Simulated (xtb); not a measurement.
# C4H8N+ (SMILES C[NH2+]C1C=C1) at GFN2-xTB

Aim: the vertical singlet–triplet gap of C4H8N+ at GFN2-xTB, from 2 runs. 

The calculation is run with xtb 6.7.1.

5 further runs of the same task are left out: 5 set aside as unsound or not needed.

## Step 1: The system as given

The species is C4H8N+ (13 atoms), meant as a singlet with charge +1. As SMILES, `C[NH2+]C1C=C1`. The coordinates come from a GFN2-xTB relaxation. This is one conformer, not always the lowest.

Bond lengths: C1–N2 1.479 Å, N2–C3 1.506 Å, C3–C4 1.486 Å, C3–C5 1.486 Å, C4–C5 1.304 Å, C1–H6 1.088 Å, C1–H7 1.088 Å, C1–H8 1.088 Å, N2–H9 1.028 Å, N2–H10 1.029 Å, C3–H11 1.082 Å, C4–H12 1.062 Å, C5–H13 1.062 Å. Some angles: C1–N2–C3 112.7°, N2–C3–C4 118.5°, N2–C3–C5 118.2°, C4–C3–C5 52.1°, C3–C4–C5 64.0°, C3–C5–C4 64.0°, C1–N2–H9 109.2°, C1–N2–H10 109.5°, C3–N2–H9 109.2°, C3–N2–H10 108.5°.

## Step 2: Energy and forces at GFN2-xTB

input.inp

```
$chrg 1
$spin 0
$end
```

input.xyz

```xyz
13

C     -0.804950     1.519740    -0.072240
N     -0.288970     0.361910     0.689340
C     -0.089800    -0.857690    -0.172210
C      1.028490    -1.780370     0.152150
C      1.205080    -1.009860    -0.884970
H     -0.931230     2.381220     0.580060
H     -0.107080     1.774000    -0.867110
H     -1.766050     1.268960    -0.516420
H     -0.944560     0.136820     1.448470
H      0.612480     0.607980     1.119090
H     -1.039400    -1.180770    -0.578080
H      1.346170    -2.547150     0.814390
H      1.779810    -0.674790    -1.712460
```

Command:

```sh
xtb input.xyz --input input.inp --grad | tee run.log
```

What it wrote (excerpt; [...] marks lines left out):

```text
* xtb version 6.7.1
[...]
          :  # basis functions                  28          :
[...]
          :  # electrons                        28          :
[...]
          :  Hamiltonian                  GFN2-xTB          :
[...]
          :  net charge                          1          :
          :  unpaired electrons                  0          :
[...]
   *** convergence criteria satisfied after 11 iterations ***
[...]
         ::                     SUMMARY                     ::
         :::::::::::::::::::::::::::::::::::::::::::::::::::::
         :: total energy             -15.032460632218 Eh    ::
         :: gradient norm              0.000180195286 Eh/a0 ::
         :: HOMO-LUMO gap              5.363687166124 eV    ::
         ::.................................................::
         :: SCC energy               -15.286375362244 Eh    ::
         :: -> isotropic ES            0.099943425709 Eh    ::
         :: -> anisotropic ES         -0.010706115741 Eh    ::
         :: -> anisotropic XC          0.015338638814 Eh    ::
         :: -> dispersion             -0.005517662856 Eh    ::
         :: repulsion energy           0.253914730026 Eh    ::
         :: add. restraining           0.000000000000 Eh    ::
         :: total charge               1.000000000000 e     ::
         :::::::::::::::::::::::::::::::::::::::::::::::::::::
[...]
        14        2.0000           -0.6021268             -16.3847 (HOMO)
        15                         -0.4050149             -11.0210 (LUMO)
[...]
     #   Z          covCN         q      C6AA      α(0)
     1   6 C        3.685    -0.094    22.509     6.793
     2   7 N        3.527    -0.042    22.040     6.973
     3   6 C        3.789     0.009    20.437     6.438
     4   6 C        2.886    -0.019    28.469     8.747
     5   6 C        2.886    -0.015    28.379     8.734
     6   1 H        0.925     0.111     1.691     2.033
     7   1 H        0.925     0.115     1.653     2.010
     8   1 H        0.925     0.115     1.658     2.014
     9   1 H        0.859     0.247     0.894     1.481
    10   1 H        0.859     0.244     0.907     1.492
    11   1 H        0.925     0.088     1.894     2.152
    12   1 H        0.927     0.120     1.613     1.986
    13   1 H        0.927     0.120     1.614     1.987
[...]
     #   Z sym  total        # sym  WBO       # sym  WBO       # sym  WBO
 ---------------------------------------------------------------------------
     1   6 C    3.903 --     7 H    0.975     8 H    0.975     6 H    0.974
                             2 N    0.958
     2   7 N    3.724 --     1 C    0.958     9 H    0.914    10 H    0.914
                             3 C    0.881
     3   6 C    3.832 --     5 C    0.973     4 C    0.973    11 H    0.955
                             2 N    0.881
     4   6 C    3.932 --     5 C    1.941     3 C    0.973    12 H    0.957
     5   6 C    3.932 --     4 C    1.941     3 C    0.973    13 H    0.957
     6   1 H    0.988 --     1 C    0.974
     7   1 H    0.987 --     1 C    0.975
     8   1 H    0.987 --     1 C    0.975
     9   1 H    0.939 --     2 N    0.914
    10   1 H    0.940 --     2 N    0.914
[...]
molecular dipole:
                 x           y           z       tot (Debye)
 q only:       -0.130       0.352       0.689
   full:       -0.132       0.366       0.911       2.517
molecular quadrupole (traceless):
[...]
          | TOTAL ENERGY              -15.032460632218 Eh   |
          | GRADIENT NORM               0.000180195286 Eh/α |
          | HOMO-LUMO GAP               5.363687166124 eV   |
           -------------------------------------------------
[...]
```

Standard error:

```text
normal termination of xtb
```

It took 0.029 s on 1 thread of Intel Xeon Platinum 8375C at 2.90GHz (Ice Lake), shared host.

## Step 3: The triplet at the same level

mol.xyz

```xyz
13

C     -0.80495000     1.51974000    -0.07224000
N     -0.28897000     0.36191000     0.68934000
C     -0.08980000    -0.85769000    -0.17221000
C      1.02849000    -1.78037000     0.15215000
C      1.20508000    -1.00986000    -0.88497000
H     -0.93123000     2.38122000     0.58006000
H     -0.10708000     1.77400000    -0.86711000
H     -1.76605000     1.26896000    -0.51642000
H     -0.94456000     0.13682000     1.44847000
H      0.61248000     0.60798000     1.11909000
H     -1.03940000    -1.18077000    -0.57808000
H      1.34617000    -2.54715000     0.81439000
H      1.77981000    -0.67479000    -1.71246000
```

Command:

```sh
xtb -c 1 --uhf 2 --grad --json --parallel 1 -- mol.xyz > mol.out 2> xtb.err
```

What it wrote (excerpt; [...] marks lines left out):

```text
* xtb version 6.7.1
[...]
          :  # basis functions                  28          :
[...]
          :  # electrons                        28          :
[...]
          :  Hamiltonian                  GFN2-xTB          :
[...]
          :  net charge                          1          :
          :  unpaired electrons                  2          :
[...]
   *** convergence criteria satisfied after 10 iterations ***
[...]
         ::                     SUMMARY                     ::
         :::::::::::::::::::::::::::::::::::::::::::::::::::::
         :: total energy             -14.832222547842 Eh    ::
         :: gradient norm              0.321761918099 Eh/a0 ::
         :: HOMO-LUMO gap              3.557446836811 eV    ::
         ::.................................................::
         :: SCC energy               -15.086137277868 Eh    ::
         :: -> isotropic ES            0.103061763546 Eh    ::
         :: -> anisotropic ES         -0.008675422048 Eh    ::
         :: -> anisotropic XC          0.013468120569 Eh    ::
         :: -> dispersion             -0.005484626139 Eh    ::
         :: repulsion energy           0.253914730026 Eh    ::
         :: add. restraining           0.000000000000 Eh    ::
         :: total charge               1.000000000000 e     ::
         :::::::::::::::::::::::::::::::::::::::::::::::::::::
[...]
        15        1.0000           -0.3889148             -10.5829 (HOMO)
        16                         -0.2581810              -7.0255 (LUMO)
[...]
molecular dipole:
                 x           y           z       tot (Debye)
 q only:       -0.439       0.563       0.755
   full:       -0.518       0.560       0.959       3.114
molecular quadrupole (traceless):
[...]
          | TOTAL ENERGY              -14.832222547842 Eh   |
          | GRADIENT NORM               0.321761918099 Eh/α |
          | HOMO-LUMO GAP               3.557446836811 eV   |
           -------------------------------------------------
[...]
```

Standard error:

```text
normal termination of xtb
```

Wall time 0.029 s (1 thread of Intel Xeon Platinum 8375C at 2.90GHz (Ice Lake), shared host).

## Step 4: Results

Level: GFN2-xTB.

```
                                        quantity          value
                           singlet: total energy   -15.03246 Eh
                            singlet: HOMO energy      -16.38 eV
                            singlet: LUMO energy      -11.02 eV
                          singlet: HOMO–LUMO gap        5.36 eV
                      singlet: dispersion energy  -14.49 kJ/mol
               singlet: largest force on an atom     0.004 eV/Å
         singlet: mean polarisability (D4 model)     52.8 bohr³
                           triplet: total energy   -14.83222 Eh
            triplet: HOMO energy (partly filled)      -10.58 eV
                            triplet: LUMO energy       -7.03 eV
                      triplet: dispersion energy  -14.40 kJ/mol
               triplet: largest force on an atom    11.652 eV/Å
         triplet: mean polarisability (D4 model)     52.8 bohr³
vertical energy of the triplet above the singlet       5.449 eV
```

In words: The method runs without spin polarisation, so open shells lack the exchange term that lowers high spin: such gaps come out too high and can have the wrong sign. At this shape the triplet lies 5.45 eV (526 kJ/mol) above the singlet. Mulliken charges (triplet) run from -0.10 on C1 to +0.25 on H10.
